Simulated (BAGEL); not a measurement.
# C2H5S2 (SMILES [CH2]SSC): UHF/STO-3G (density fitting with qzvpp-jkfit)

Aim: the vertical doublet–quartet gap of C2H5S2 at UHF/STO-3G (density fitting with qzvpp-jkfit), from 2 runs. 

The results are computed with BAGEL 1.2.2.

1 further run of the same task is left out (set aside as unsound or not needed). Runs told in other sessions of the task aren't counted.

## Step 1: The structure to begin with

C2H5S2 has 9 atoms, charge 0, and is taken as a doublet. SMILES: `[CH2]SSC`. The coordinates come from a PBE0-D4/def2-TZVP relaxation. This is one conformer, not always the lowest.

Bond lengths: C1–S2 1.701 Å, S2–S3 2.040 Å, S3–C4 1.805 Å, C1–H5 1.082 Å, C1–H6 1.081 Å, C4–H7 1.089 Å, C4–H8 1.089 Å, C4–H9 1.092 Å. Some angles: C1–S2–S3 104.2°, S2–S3–C4 102.3°, S2–C1–H5 116.9°, S2–C1–H6 120.8°, S3–C4–H7 110.6°, S3–C4–H8 110.8°, S3–C4–H9 106.0°, H5–C1–H6 121.5°, H7–C4–H8 110.6°, H7–C4–H9 109.3°.

## Step 2: A single-point energy at UHF/STO-3G (density fitting with qzvpp-jkfit)

The input, hf.json:

```json
{ "bagel": [

{
  "title": "molecule",
  "basis": "sto-3g",
  "df_basis": "qzvpp-jkfit",
  "angstrom": "true",
  "geometry": [
    { "atom": "C", "xyz": [   -0.266100,    1.444300,   -1.324500 ] },
    { "atom": "S", "xyz": [    1.223300,    0.811500,   -0.799100 ] },
    { "atom": "S", "xyz": [    0.892400,    0.305900,    1.149500 ] },
    { "atom": "C", "xyz": [    0.031800,   -1.272800,    0.996500 ] },
    { "atom": "H", "xyz": [   -0.409300,    1.537400,   -2.393000 ] },
    { "atom": "H", "xyz": [   -0.958400,    1.885900,   -0.621300 ] },
    { "atom": "H", "xyz": [   -0.902000,   -1.148400,    0.449500 ] },
    { "atom": "H", "xyz": [    0.664800,   -2.013300,    0.509100 ] },
    { "atom": "H", "xyz": [   -0.188000,   -1.596900,    2.016200 ] }
  ]
},
{
  "title": "uhf",
  "nopen": 1
},
{
  "title": "print",
  "file": "orbitals.molden",
  "orbitals": "true"
}

]}
```

Launch:

```bash
$ BAGEL_NUM_THREADS=1 BAGEL hf.json > hf.out
```

Output:

```text
* using 1 threads per process

  ===============================================================
  ===============================================================

  *** Geometry ***

  { "atom" : "C", "xyz" : [     -0.502856,      2.729331,     -2.502942 ] },
  { "atom" : "S", "xyz" : [      2.311702,      1.533513,     -1.510080 ] },
  { "atom" : "S", "xyz" : [      1.686392,      0.578067,      2.172240 ] },
  { "atom" : "C", "xyz" : [      0.060093,     -2.405243,      1.883112 ] },
  { "atom" : "H", "xyz" : [     -0.773465,      2.905265,     -4.522115 ] },
  { "atom" : "H", "xyz" : [     -1.811114,      3.563835,     -1.174087 ] },
  { "atom" : "H", "xyz" : [     -1.704533,     -2.170161,      0.849432 ] },
  { "atom" : "H", "xyz" : [      1.256290,     -3.804586,      0.962060 ] },
  { "atom" : "H", "xyz" : [     -0.355269,     -3.017704,      3.810066 ] },

  Number of auxiliary basis functions:      496

  Since a DF basis is specified, we compute 2- and 3-index integrals:
    o Being stored without compression. Storage requirement is 0.004 GB

  Number of basis functions:       33
  Number of electrons      :       49

    * METHOD: MOLECULE                             0.13

  *** Open-shell HF ***

  === Nuclear Repulsion ===
   214.4884629688

      * DIIS with orbital gradients will be used.

  === UHF iteration (sto-3g) ===
      0       -863.98085685          0.01535535           0.03
      1       -864.01528001          0.00504915           0.03
      2       -864.02094091          0.00206614           0.03
      3       -864.02266664          0.00110772           0.03
      4       -864.02349298          0.00028886           0.03
      5       -864.02359198          0.00004042           0.03
      6       -864.02359973          0.00001390           0.03
      7       -864.02360188          0.00000758           0.03
      8       -864.02360339          0.00000218           0.03
      9       -864.02360364          0.00000095           0.03
     10       -864.02360371          0.00000057           0.03
     11       -864.02360374          0.00000037           0.03
     12       -864.02360376          0.00000016           0.03
     13       -864.02360376          0.00000007           0.03
     14       -864.02360376          0.00000002           0.03
     15       -864.02360376          0.00000001           0.03
    * SCF iteration converged.

    * S^2 (UHF) is 0.7661

    * Permanent dipole moment:
           (    0.363400,     0.226683,     0.014861) a.u.

    * METHOD: UHF                                  0.54

    * METHOD: PRINT                                0.00

  ===============================================================
```

Run time: 0.84 s. Hardware: 1 thread of Intel Xeon 6975P-C (Granite Rapids), shared host; peak memory 0.083 GiB.

## Step 3: The quartet

The input, input.json:

```json
{ "bagel" : [

{
  "title" : "molecule",
  "basis" : "sto-3g",
  "df_basis" : "qzvpp-jkfit",
  "angstrom" : true,
  "geometry" : [
    { "atom" : "C", "xyz" : [      -0.266100,       1.444300,      -1.324500 ] },
    { "atom" : "S", "xyz" : [       1.223300,       0.811500,      -0.799100 ] },
    { "atom" : "S", "xyz" : [       0.892400,       0.305900,       1.149500 ] },
    { "atom" : "C", "xyz" : [       0.031800,      -1.272800,       0.996500 ] },
    { "atom" : "H", "xyz" : [      -0.409300,       1.537400,      -2.393000 ] },
    { "atom" : "H", "xyz" : [      -0.958400,       1.885900,      -0.621300 ] },
    { "atom" : "H", "xyz" : [      -0.902000,      -1.148400,       0.449500 ] },
    { "atom" : "H", "xyz" : [       0.664800,      -2.013300,       0.509100 ] },
    { "atom" : "H", "xyz" : [      -0.188000,      -1.596900,       2.016200 ] }
  ]
},

{
  "title" : "uhf",
  "nopen" : 3
},

{
  "title" : "print",
  "file" : "orbitals.molden",
  "orbitals" : true
}

]}
```

Launch:

```bash
$ BAGEL_NUM_THREADS=1 BAGEL input.json > input.out
```

Output:

```text
* using 1 threads per process

  ===============================================================
  ===============================================================

  *** Geometry ***

  { "atom" : "C", "xyz" : [     -0.502856,      2.729331,     -2.502942 ] },
  { "atom" : "S", "xyz" : [      2.311702,      1.533513,     -1.510080 ] },
  { "atom" : "S", "xyz" : [      1.686392,      0.578067,      2.172240 ] },
  { "atom" : "C", "xyz" : [      0.060093,     -2.405243,      1.883112 ] },
  { "atom" : "H", "xyz" : [     -0.773465,      2.905265,     -4.522115 ] },
  { "atom" : "H", "xyz" : [     -1.811114,      3.563835,     -1.174087 ] },
  { "atom" : "H", "xyz" : [     -1.704533,     -2.170161,      0.849432 ] },
  { "atom" : "H", "xyz" : [      1.256290,     -3.804586,      0.962060 ] },
  { "atom" : "H", "xyz" : [     -0.355269,     -3.017704,      3.810066 ] },

  Number of auxiliary basis functions:      496

  Since a DF basis is specified, we compute 2- and 3-index integrals:
    o Being stored without compression. Storage requirement is 0.004 GB

  Number of basis functions:       33
  Number of electrons      :       49

    * METHOD: MOLECULE                             0.13

  *** Open-shell HF ***

  === Nuclear Repulsion ===
   214.4884629688

      * DIIS with orbital gradients will be used.

  === UHF iteration (sto-3g) ===
      0       -863.76675861          0.01665162           0.03
      1       -863.81233299          0.00541072           0.03
      2       -863.81996274          0.00238474           0.03
      3       -863.82232881          0.00134347           0.03
      4       -863.82382400          0.00047231           0.03
      5       -863.82406196          0.00012690           0.03
      6       -863.82408008          0.00005048           0.03
      7       -863.82408277          0.00002023           0.03
      8       -863.82408335          0.00000823           0.03
      9       -863.82408346          0.00000406           0.03
     10       -863.82408349          0.00000293           0.03
     11       -863.82408351          0.00000223           0.03
     12       -863.82408352          0.00000133           0.03
     13       -863.82408352          0.00000035           0.03
     14       -863.82408352          0.00000019           0.03
     15       -863.82408352          0.00000009           0.03
     16       -863.82408352          0.00000004           0.03
     17       -863.82408352          0.00000001           0.03
     18       -863.82408352          0.00000001           0.03
    * SCF iteration converged.

    * S^2 (UHF) is 3.7703

    * Permanent dipole moment:
           (    0.342495,     0.664925,    -0.979618) a.u.

    * METHOD: UHF                                  0.65

    * METHOD: PRINT                                0.00

  ===============================================================
```

Run time: 0.95 s. Hardware: 1 thread of Intel Xeon 6975P-C (Granite Rapids), shared host; peak memory 0.083 GiB.

## Step 4: What came out

Level: UHF/STO-3G (density fitting with qzvpp-jkfit).

```
                                        quantity          value
                           doublet: total energy  -864.02360 Eh
                          doublet: dipole moment         1.09 D
                                   doublet: ⟨S²⟩          0.766
                           quartet: total energy  -863.82408 Eh
                          quartet: dipole moment         3.13 D
                                   quartet: ⟨S²⟩          3.770
vertical energy of the quartet above the doublet       5.429 eV
```

At this shape the quartet lies 5.43 eV (524 kJ/mol) above the doublet. In a minimal basis such a difference can be off by several eV, whatever the method.
